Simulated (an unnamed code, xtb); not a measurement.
**Relative energy of two isomers of H5OSi2+**

Structure a: `O[SiH+][SiH3]`, a singlet. Structure b: `[OH+]1[SiH2][SiH2]1`, a singlet. Both are isolated ions in the gas phase, relaxed with BLYP-D3(BJ)/def2-SVP; the shapes shown needn't be the lowest conformers.

a (Å):

```yaml
atoms:
  - { symbol: O, position_ang: [-3.1894, 1.8233, 3.1604] }
  - { symbol: Si, position_ang: [-2.6517, 0.6330, 2.1911] }
  - { symbol: Si, position_ang: [-2.2849, 1.2507, -0.0867] }
  - { symbol: H, position_ang: [-3.3898, 1.7382, 4.1186] }
  - { symbol: H, position_ang: [-2.4646, -0.6873, 2.8764] }
  - { symbol: H, position_ang: [-0.8361, 0.9472, -0.2831] }
  - { symbol: H, position_ang: [-3.1960, 0.3305, -0.8303] }
  - { symbol: H, position_ang: [-2.6536, 2.6926, -0.1214] }
```

b (Å):

```xyz
8

O    -2.2413    1.5007    2.1770
Si   -1.7467    0.3020    0.8717
Si   -3.7101    1.4769    1.0692
H    -1.9082    1.9185    3.0043
H    -1.5874   -1.0469    1.4771
H    -0.5899    0.8488    0.1141
H    -4.8745    0.9200    1.8076
H    -3.8772    2.8159    0.4446
```

Quicker runs give these differences E(b) − E(a): GFN2-xTB +48.87 kJ/mol; HF/STO-3G −24.13 kJ/mol (at GFN2-xTB geometries); r2SCAN-D4/def2-SVP −14.59 kJ/mol (at GFN2-xTB geometries).

Question: Which of the two would you expect CCSD(T)/def2-TZVP electronic energies to favour?

Answer: Too close to call at this level: CCSD(T)/def2-TZVP gives E(b) − E(a) = +7.14 kJ/mol.

The same difference at several levels:

```tsv
level	geometry	E(b) − E(a) (kJ/mol)	departure from the last row (kJ/mol)	job, with rough time for the two
GFN2-xTB	GFN2-xTB	+48.87	+41.73	optimisation
HF/STO-3G	GFN2-xTB	−24.13	−31.27	single point, 0.32 s
r2SCAN-D4/def2-SVP	GFN2-xTB	−14.59	−21.73	single point, 4.2 s
BLYP-D3(BJ)/def2-SVP	BLYP-D3(BJ)/def2-SVP	+4.81	−2.33	optimisation, 53 s
HF/def2-TZVP	BLYP-D3(BJ)/def2-SVP	+13.63	+6.49	part of the CCSD(T) run
MP2/def2-TZVP	BLYP-D3(BJ)/def2-SVP	+2.79	−4.35	part of the CCSD(T) run
CCSD(T)/def2-TZVP	BLYP-D3(BJ)/def2-SVP	+7.14		single point, 37 s
```

As drawn, b has 1 O–Si more. Structure a has no ring, b a 3-membered ring.

HF/STO-3G, r2SCAN-D4/def2-SVP put the two in the other order. The largest departure from CCSD(T)/def2-TZVP is that of GFN2-xTB, 41.73 kJ/mol.

With harmonic frequencies from BLYP-D3(BJ)/def2-SVP (ideal gas, rigid rotor, one conformer each, 400 K, 1 atm): on the last row, ΔE + ΔZPE = +10.14 kJ/mol. A mode under 50 cm⁻¹ makes harmonic enthalpies and free energies unreliable, so none is given.

The correlated steps freeze 11 core orbitals. Codes used: unnamed code, xtb 6.7.1; the last row on 1 thread of Arm Neoverse V2 on a shared host.
